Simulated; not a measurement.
Species: C3H7, net charge 0, doublet state. SMILES: C[CH]C
Coordinates optimised at B3LYP-D3(BJ)/def2-TZVP:
```xyz
10

C      0.0078     0.5370    -0.0037
C      0.0099    -0.1884     1.2924
C      0.0104    -0.2064    -1.2896
H     -0.1967     1.6000    -0.0111
H      0.1792     0.4802     2.1373
H      0.1802     0.4505    -2.1437
H     -0.9463    -0.7046     1.4747
H      0.7800    -0.9680     1.3143
H      0.7806    -0.9861    -1.3004
H     -0.9456    -0.7250    -1.4652
```
Charge 0, spin multiplicity 2.

Wanted: atomisation energy, in kcal/mol. Set-up: atomisation electronic, to ground-state atoms; valence correlation only; UHF or UKS for open shells; non-relativistic; spin-orbit terms left out; 6-31G* and kin with 6d, 5d where marked; no dispersion term unless named. CBS(X,Y): correlation extrapolated as X^-3; Hartree-Fock from the larger set. The bracket is a focal-point correction in the basis named. First-principles rows: single points at B3LYP-D3(BJ) geometries.

```
species  coefficient  E at B3LYP/6-31G*, Eh  E at wB97M-V/def2-TZVPD, Eh
-------  -----------  ------------------------------  ------------------------------------
C[CH]C            -1                      -118.47795                            -118.43461
C atom            +3                       -37.84628                             -37.84643
H atom            +7                        -0.50027                              -0.49411
```

Coupled cluster is a level with limits of its own, used here on species with T1 under 0.025 (0.045 for open shells) and stable references: RI-MP2/CBS(cc-pVTZ,cc-pVQZ)+[CCSD(T)-MP2]/cc-pVTZ. Value to compare with, RI-MP2/CBS(cc-pVTZ,cc-pVQZ)+[CCSD(T)-MP2]/cc-pVTZ: 900.0 kcal/mol. 1 Eh = 627.5095 kcal/mol.

Question: Compute it at each level from the table, and compare with RI-MP2/CBS(cc-pVTZ,cc-pVQZ)+[CCSD(T)-MP2]/cc-pVTZ.

Answer: 
- B3LYP/6-31G*: the sum of coefficient times E is 1.43722 Eh, or 901.87 kcal/mol. Result: 901.9 kcal/mol. Its difference against RI-MP2/CBS(cc-pVTZ,cc-pVQZ)+[CCSD(T)-MP2]/cc-pVTZ is 1.9 kcal/mol.
- wB97M-V/def2-TZVPD: the sum of coefficient times E is 1.43655 Eh, or 901.45 kcal/mol. Result: 901.4 kcal/mol. Its difference against RI-MP2/CBS(cc-pVTZ,cc-pVQZ)+[CCSD(T)-MP2]/cc-pVTZ is 1.4 kcal/mol.
